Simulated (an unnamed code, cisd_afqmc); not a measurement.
System: C$_{2}$H$_{5}$O, charge 0, doublet. C2H5O (SMILES [CH2]CO, doublet).
B3LYP-D3(BJ)/def2-TZVP minimum from the unnamed code:
```xyz
8

C      1.1499    -0.5481     0.0778
C      0.1001     0.4855     0.1538
O     -1.1512    -0.0848    -0.2195
H     -1.8025     0.6203    -0.2893
H      0.0546     0.9063     1.1703
H      0.3469     1.3296    -0.5164
H      2.1102    -0.3827     0.5442
H      0.9997    -1.4196    -0.5423
```
Charge 0, spin multiplicity 2.

Atomisation energy term by term, kcal/mol (programs: unnamed code, cisd_afqmc). Open shells are spin-unrestricted; no spin-orbit coupling. Correlated methods leave the cores frozen. Rows without X2C or -DK are non-relativistic. AFQMC is phaseless with a CISD trial state; ± is one standard error, without the phaseless bias. Outlying blocks are dropped, and bars are widened where a walk drifts. Over all cases where full CI ran beside it in this data, AFQMC minus full CI had a median of +0.1 mEh and passed +0.4 mEh in a tenth of the cases. CBS(X,Y): correlation extrapolated as X^-3, Hartree-Fock from the larger set. A bracket is a step between two methods taken in the basis named. 'core' is core correlation in cc-pwCVTZ, 'X2C' scalar relativity in cc-pVTZ-DK, both at CCSD(T). Where a partner has so few electrons that a lower coupled-cluster level is exact, that level stands in.

| term | basis | kcal/mol |
|---|---|---|
| Hartree-Fock | cc-pVQZ | 512.24 |
| CCSD correlation | CBS(cc-pVTZ,cc-pVQZ) | 176.76 |
| (T) | CBS(cc-pVTZ,cc-pVQZ) | 9.90 |
| CCSDT(Q) - CCSD(T) | cc-pVDZ | 0.52 |
| core correlation | cc-pwCVTZ | 2.46 |
| scalar relativity | X2C, cc-pVTZ-DK | -0.63 |
| minus zero-point energy | B3LYP-D3(BJ)/def2-TZVP, harmonic | -40.32 |
| sum: D0 |  | 660.9 |

The step beyond CCSD(T) by other levels: AFQMC/CISD in cc-pVDZ 1.03 ± 0.29 kcal/mol.
